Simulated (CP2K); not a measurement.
# C3H8O2 (SMILES COCCO) at GFN2-xTB

Aim: the vertical ionisation energy of C3H8O2 at GFN2-xTB, from 2 runs. 

Program for the calculation: CP2K 2026.2.

3 further runs of the same task are left out: 3 that didn't finish.

## 1. The system as given

C3H8O2 has 13 atoms, charge 0, and is taken as a singlet. SMILES: `COCCO`. The coordinates come from a PBE0-D4/def2-TZVP relaxation. This is a higher conformer, about 14 kJ/mol above the lowest found by a separate search.

Bond lengths: C1–O2 1.400 Å, O2–C3 1.400 Å, C3–C4 1.514 Å, C4–O5 1.410 Å, C1–H6 1.090 Å, C1–H7 1.099 Å, C1–H8 1.099 Å, C3–H9 1.104 Å, C3–H10 1.100 Å, C4–H11 1.097 Å, C4–H12 1.092 Å, O5–H13 0.960 Å. Some angles: C1–O2–C3 112.6°, O2–C3–C4 108.4°, C3–C4–O5 111.7°, O2–C1–H6 107.6°, O2–C1–H7 111.5°, O2–C1–H8 111.5°, O2–C3–H9 110.5°, O2–C3–H10 111.2°, C4–C3–H9 109.9°, C4–C3–H10 109.6°.

## 2. A single-point energy at GFN2-xTB

Contents of molecule.xyz:

```xyz
13

C      1.500200     1.121600     0.970800
O      0.162300     0.848100     0.662000
C      0.024000    -0.208700    -0.245700
C     -1.449900    -0.403900    -0.532700
O     -1.668200    -1.449700    -1.452500
H      1.513200     1.951300     1.677800
H      1.992500     0.253600     1.431600
H      2.070300     1.406800     0.075800
H      0.451300    -1.136400     0.173800
H      0.558800     0.001400    -1.184200
H     -1.986600    -0.567200     0.410500
H     -1.854700     0.501700    -0.988300
H     -1.427800    -2.279900    -1.033700
```

Contents of calc.inp:

```
&GLOBAL
  PROJECT calc
  RUN_TYPE ENERGY
  PRINT_LEVEL MEDIUM
&END
&FORCE_EVAL
  METHOD Quickstep
  &DFT
    CHARGE 0
    MULTIPLICITY 1
    &QS
      METHOD XTB
      EPS_DEFAULT 1.0E-10
      &XTB
        GFN_TYPE TBLITE
        &TBLITE
          METHOD GFN2
        &END
        CHECK_ATOMIC_CHARGES F
      &END
    &END
    &POISSON
      PERIODIC NONE
      POISSON_SOLVER ANALYTIC
    &END
    &SCF
      SCF_GUESS ATOMIC
      EPS_SCF 1.0E-07
      MAX_SCF 150
      ADDED_MOS 2
      &DIAGONALIZATION
        ALGORITHM STANDARD
      &END
      &MIXING
        METHOD DIRECT_P_MIXING
        ALPHA 0.4
      &END
    &END
    &PRINT
      &MOMENTS
        PERIODIC F
        REFERENCE COM
        MAX_MOMENT 1
      &END
      &MO ON
        ENERGIES T
        OCCUPATION_NUMBERS T
        NDIGITS 6
        &EACH
          QS_SCF 0
        &END
        ADD_LAST NUMERIC
      &END
      &HIRSHFELD OFF
      &END
    &END
  &END
  &SUBSYS
    &CELL
      ABC [angstrom] 20.1 20.2 19.1
      PERIODIC NONE
    &END
    &TOPOLOGY
      COORD_FILE_NAME molecule.xyz
      COORD_FILE_FORMAT XYZ
      &CENTER_COORDINATES
      &END
    &END
  &END
&END
```

Started as:

```bash
$ OMP_NUM_THREADS=1 cp2k.psmp -i calc.inp > calc.out 2>&1
```

Standard output:

```text
CP2K| version string:                                       CP2K version 2026.2
[...]
 GLOBAL| Method name                                                        CP2K
[...]
 GLOBAL| Run type                                                         ENERGY
[...]
                             - Atoms:                                         13
[...]
                             - Spherical basis functions:                     28
[...]
 Number of electrons:                                                         32
[...]
  *** SCF run converged in    14 steps ***
[...]
  Fermi energy:                                                -0.02301723734855
[...]
 TB_DIPOLE| Moment [Debye]          1.26414667      -0.62823491       0.81126269
 TB_DIPOLE| Derivative [a.u.]       0.00000000       0.00000000       0.00000000
[...]
 ENERGY| Total FORCE_EVAL ( QS ) energy [hartree]            -18.610468414707263
[...]
```

It took 0.82 s on 1 thread of Intel Xeon 6975P-C (Granite Rapids), shared host; peak memory 0.24 GiB.

## 3. The doublet cation, same level

molecule.xyz is that of step 2.

Contents of job.inp:

```
&GLOBAL
  PROJECT job
  RUN_TYPE ENERGY
  PRINT_LEVEL MEDIUM
&END GLOBAL

&FORCE_EVAL
  METHOD Quickstep
  &DFT
    CHARGE 1
    MULTIPLICITY 2
    SPIN_POLARIZED T
    &QS
      METHOD XTB
      EPS_DEFAULT 1.0E-10
      &XTB
        GFN_TYPE TBLITE
        &TBLITE
          METHOD GFN2
        &END TBLITE
        CHECK_ATOMIC_CHARGES F
      &END XTB
    &END QS
    &POISSON
      PERIODIC NONE
      POISSON_SOLVER ANALYTIC
    &END POISSON
    &SCF
      SCF_GUESS ATOMIC
      EPS_SCF 1.0E-07
      MAX_SCF 150
      ADDED_MOS 4
      &DIAGONALIZATION
        ALGORITHM STANDARD
      &END DIAGONALIZATION
      &MIXING
        METHOD DIRECT_P_MIXING
        ALPHA 0.4
      &END MIXING
      &SMEAR ON
        METHOD FERMI_DIRAC
        ELECTRONIC_TEMPERATURE [K] 300
        FIXED_MAGNETIC_MOMENT 1.0
      &END SMEAR
    &END SCF
    &PRINT
      &MOMENTS
        PERIODIC F
        REFERENCE COM
        MAX_MOMENT 1
      &END MOMENTS
      &MO ON
        ENERGIES T
        OCCUPATION_NUMBERS T
        NDIGITS 6
        &EACH
          QS_SCF 0
        &END EACH
        ADD_LAST NUMERIC
      &END MO
      &HIRSHFELD OFF
      &END HIRSHFELD
    &END PRINT
  &END DFT
  &SUBSYS
    &CELL
      ABC 20.1 20.2 19.1
      PERIODIC NONE
    &END CELL
    &TOPOLOGY
      COORD_FILE_NAME molecule.xyz
      COORD_FILE_FORMAT XYZ
      &CENTER_COORDINATES
      &END CENTER_COORDINATES
    &END TOPOLOGY
  &END SUBSYS
&END FORCE_EVAL
```

Started as:

```bash
$ OMP_NUM_THREADS=1 cp2k.psmp -i job.inp > job.out 2>&1
```

Standard output:

```text
CP2K| version string:                                       CP2K version 2026.2
[...]
 GLOBAL| Method name                                                        CP2K
[...]
 GLOBAL| Run type                                                         ENERGY
[...]
                             - Atoms:                                         13
[...]
                             - Spherical basis functions:                     28
[...]
 Number of electrons:                                                         16
[...]
  *** SCF run converged in    23 steps ***
[...]
  Fermi energy:                                                -0.43711913854202
[...]
 TB_DIPOLE| Moment [Debye]          2.71913382      -0.44231480       1.39243385
 TB_DIPOLE| Derivative [a.u.]       0.00000000       0.00000000       0.00000000
[...]
 ENERGY| Total FORCE_EVAL ( QS ) energy [hartree]            -18.093925681873831
[...]
```

Run time: 0.86 s. Hardware: 1 thread of Intel Xeon 6975P-C (Granite Rapids), shared host; peak memory 0.24 GiB.

## 4. What came out

At GFN2-xTB:

| quantity | value |
| --- | --- |
| singlet C3H8O2: total energy | -18.61047 Eh |
| singlet C3H8O2: dipole moment (from atomic charges alone) | 1.63 D |
| singlet C3H8O2: HOMO energy | -11.05 eV |
| singlet C3H8O2: LUMO energy | 0.25 eV |
| singlet C3H8O2: HOMO–LUMO gap | 11.30 eV |
| doublet cation: total energy | -18.09393 Eh |
| doublet cation: HOMO energy (highest over α and β) | -17.07 eV |
| doublet cation: LUMO energy (lowest over α and β) | -16.93 eV |
| vertical ionisation energy (to the doublet cation) | 14.056 eV |

In words: Removing an electron at fixed nuclei costs 14.06 eV (324 kcal/mol). xTB total energies overstate such differences by several eV unless an empirical shift is taken off; none is applied here. The dipole (singlet C3H8O2) comes from point charges on the atoms alone, without atomic dipoles, so it is partial.
